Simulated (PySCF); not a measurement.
Calculation: PySCF with B3LYP-D3(BJ)/def2-TZVP // B3LYP-D3(BJ)/def2-SVP. Gas-phase values, no solvent. B3LYP has the VWN-RPA correlation part, as in Gaussian. 

Reference species (SMILES): `N` (neutral, multiplicity 1).

```yaml
HOMO–LUMO gap: 8.03 eV
HOMO: -7.45 eV
dipole_moment: 1.78 D
```

Changed species: `c1ccncc1` (free base pyridine; the reference has free base NH3).

Task: Give the shifts of the HOMO–LUMO gap, HOMO and dipole moment.

Result: the HOMO–LUMO gap falls by 1.93 eV, to 6.10 eV; the HOMO rises by 0.29 eV, to -7.16 eV; the dipole moment rises by 0.44 D, to 2.22 D.
